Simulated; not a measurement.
in.yaml

```yaml
crystal:
  periodic: [false, false, false]
  atoms:
    - {symbol: O, position_ang: [0.000000, 0.199858, 1.434628]}
    - {symbol: O, position_ang: [0.000000, 0.406627, -1.385152]}
    - {symbol: Si, position_ang: [0.000000, -0.387106, -0.083158]}
    - {symbol: H, position_ang: [0.000000, 1.159459, 1.531796]}
basis:
  gaussian: {orbitals: cc-pVDZ}
magnetization: {spin_polarized: false, initial_magnetization: 1}
correlation: {method: bccd_t, electrons: outside_noble_gas}
scf: {lower_state_search: off}
output: {forces: true}
```

```sh
$ dft run in.yaml --threads 1 --pin off --events-out ev --progress --plain --max-ram 2393MiB
```

Log:

```
these checks for a lower state are left out or cut short: starts, cluster_reference, orbital_swaps, neighbouring_geometries, increment
484 factors; integrals over basis functions are off by at most 1.4e-3 eV
mean field evaluation 1: about -11947.0126 eV, gradient 4.8e1 eV
mean field evaluation 2: about -11947.0596 eV, gradient 4.8e1 eV
mean field evaluation 4: about -11951.9423 eV, gradient 8.1e0 eV
mean field evaluation 8: about -11952.1514 eV, gradient 1.1e0 eV
mean field evaluation 16: about -11952.1784 eV, gradient 1.2e-6 eV
mean field -11952.17838029 eV, -439.2344539982 hartree, gradient 1.2e-6 eV, S^2 0.750000; 0 other end points of the search recorded, 0 dependent functions left out
7 core orbitals not correlated: weight in the atoms' cores, before any rotation towards them, 1.000 or more for the frozen orbitals, at most 0.000 for the correlated occupied ones
reference -11952.17838029 eV, -439.2344539982 hartree; 9, 8 occupied and 35, 36 virtual orbitals, 484 factors
second order -12.37766445 eV of doubles, -0.04327008 eV of singles
cycle   1  -12.02147087 eV  change    4.0e-1 eV  update   1.3e-1
cycle   2  -12.41898240 eV  change   -4.0e-1 eV  update   6.0e-2
cycle   3  -12.54675875 eV  change   -1.3e-1 eV  update   3.5e-2
cycle   4  -12.55351473 eV  change   -6.8e-3 eV  update   1.7e-2
cycle   5  -12.53628073 eV  change    1.7e-2 eV  update   9.3e-3
cycle   6  -12.53891978 eV  change   -2.6e-3 eV  update   5.9e-3
cycle   7  -12.54161173 eV  change   -2.7e-3 eV  update   3.2e-3
cycle   8  -12.54161901 eV  change   -7.3e-6 eV  update   1.5e-3
cycle   9  -12.54156940 eV  change    5.0e-5 eV  update   6.8e-4
cycle  10  -12.54179238 eV  change   -2.2e-4 eV  update   3.1e-4
cycle  11  -12.54157805 eV  change    2.1e-4 eV  update   1.5e-4
cycle  12  -12.54170412 eV  change   -1.3e-4 eV  update   7.3e-5
cycle  13  -12.54164801 eV  change    5.6e-5 eV  update   3.6e-5
cycle  14  -12.54167135 eV  change   -2.3e-5 eV  update   1.8e-5
cycle  15  -12.54167757 eV  change   -6.2e-6 eV  update   7.5e-6
cycle  16  -12.54167848 eV  change   -9.0e-7 eV  update   3.5e-6
cycle  17  -12.54167878 eV  change   -3.0e-7 eV  update   1.7e-6
perturbative correction -0.45993982 eV, -0.0169024768 hartree
the calculation of the forces begins
Total energy: -11965.17999889 eV, -439.7122546690 hartree
Atom 0 at     0.000000     0.199858     1.434628 Å, force     0.000000     0.221237     1.674584 eV/Å
Atom 1 at     0.000000     0.406627    -1.385152 Å, force     0.000000     1.212242    -2.081254 eV/Å
Atom 2 at     0.000000    -0.387106    -0.083158 Å, force    -0.000000    -1.765508     0.430783 eV/Å
Atom 3 at     0.000000     1.159459     1.531796 Å, force     0.000000     0.332028    -0.024114 eV/Å
Dipole moment:    -0.000000     0.031547     0.508823 e Å
Checks for a lower state left out: starts, cluster_reference, orbital_swaps, neighbouring_geometries, increment
```

Forces (eV/Å):
```
O    0.000  0.221  1.675
O    0.000  1.212 -2.081
Si   0.000 -1.766  0.431
H    0.000  0.332 -0.024
```

Ran on 1 thread of Arm Neoverse V2, shared host: 10 s wall, 0.25 GiB peak host memory.
